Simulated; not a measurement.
Reaction: CH2O2 (SMILES O=CO) → CH2O2 (parent SMILES O=CO, triplet)
Each species at its own B3LYP-D3(BJ)/def2-TZVP minimum, one conformer.

Quantity: adiabatic triplet-singlet gap (0 K, harmonic B3LYP-D3(BJ) zero-point energies), in kcal/mol. Radicals and triplets start from unrestricted determinants; spin-orbit coupling is neglected. CBS(X,Y): correlation extrapolated as X^-3, Hartree-Fock from the larger set. A bracket is a step between two methods taken in the basis named. Functionals run without relativity, which enters their misses. Double hybrids freeze cores in their MP2 part. 'core' is core correlation in cc-pwCVTZ, 'X2C' scalar relativity in cc-pVTZ-DK, both at CCSD(T). The spin of CH2O2 (parent SMILES O=CO, triplet) was assumed, and the state is the lowest solution found for it.

CCSD(T)/CBS(cc-pVTZ,cc-pVQZ) + [CCSDT(Q) - CCSD(T)]/cc-pVDZ + core + X2C gives 102.4 kcal/mol.

Task: What does PBE/def2-TZVPD give here, and how do the other levels compare?

Result: PBE gives 96.8 kcal/mol, 5.6 kcal/mol below it. Differences of the others: PBE0/def2-TZVPD -7.8; B2PLYP/def2-TZVPD -2.5; CCSD(T)/CBS(cc-pVTZ,cc-pVQZ) + core + X2C 0.0 kcal/mol. Nearer than PBE: B2PLYP/def2-TZVPD, CCSD(T)/CBS(cc-pVTZ,cc-pVQZ) + core + X2C.
